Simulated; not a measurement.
A nudged elastic band was laid between two geometries of BH4N + H4Si (11 atoms, charge 0, multiplicity 1).

The calculation used an electronic-structure code, RKS B3LYP-D4/6-31G*.

```json
{"movable images": "5", "climbing image": "yes", "spring": "5.0 eV/Å²", "optimiser": "quadratic models (default)", "start path": "through a guess of the saddle point", "force threshold": "0.05 eV/Å", "iteration limit": "60", "end points": "relaxed"}
```

Image 0:

```xyz
11
Properties=species:S:1:pos:R:3
B 0.190 -0.722 -0.032
N -0.071 -0.531 1.324
H -1.006 -0.482 1.709
H 0.653 -0.441 2.025
H 1.328 -0.776 -0.400
H -0.731 -0.827 -0.789
Si -0.362 2.944 1.357
H -1.685 2.342 1.053
H -0.527 4.414 1.521
H 0.591 2.675 0.253
H 0.162 2.379 2.628
```

Image 6:

```xyz
11
Properties=species:S:1:pos:R:3
B 0.220 0.489 0.409
N -0.042 -0.153 1.916
H -1.034 -0.146 2.160
H 0.279 -1.121 1.958
H 1.415 0.407 0.241
H -0.406 -0.220 -0.344
Si -0.438 2.410 0.407
H -1.901 2.554 0.728
H 0.235 3.282 1.433
H -0.242 3.103 -0.902
H 0.454 0.369 2.639
```

Task: Which bonds break or form, and what moves?

Result: Bonds broken: Si7–H11. Bonds formed: B1–Si7, N2–H11. BH4N + H4Si becomes BH8NSi.

Task: What energy profile does the band end with?

Result: It converged. The highest image is number 4 of 0 to 6, 51.7 kcal/mol above the first end and 43.2 kcal/mol above the last; the last end lies 8.5 kcal/mol above the first. Neighbouring images differ by up to 2.1 eV, so the band resolves the path poorly. A vibrational analysis at the climbing image gives one clearly imaginary mode, 1499i cm⁻¹: a first-order saddle point. The orbitals stay closed-shell, which can raise the energy where a bond breaks towards radicals; this wasn't checked here.

```tsv
image	path coordinate (Å)	energy (kcal/mol)	Si7–H11 (Å)	B1–Si7 (Å)	N2–H11 (Å)
0	0.00	0.0	1.49	3.96	3.20
1	1.67	0.0	1.49	3.97	3.19
2	3.35	1.0	1.48	3.80	3.22
3	5.02	3.1	1.48	3.40	2.68
4	6.69	51.7	1.84	2.25	1.36
5	9.35	9.4	3.29	2.04	1.02
6	12.01	8.5	3.15	2.03	1.02
```

Task: What is the geometry of the highest image?

Result: 
```xyz
11
Properties=species:S:1:pos:R:3
B -0.250 0.219 0.541
N 0.365 -0.305 1.897
H -0.247 -0.780 2.547
H 1.308 -0.670 1.883
H 0.485 0.132 -0.402
H -1.416 -0.021 0.397
Si -0.396 2.462 0.625
H -0.982 2.598 -0.735
H -1.341 3.076 1.603
H 0.869 3.254 0.669
H 0.147 1.009 1.621
```

Run time: 9.1 min on 1 thread of Arm Neoverse V1, with other jobs on the host, peak memory 0.13 GiB.
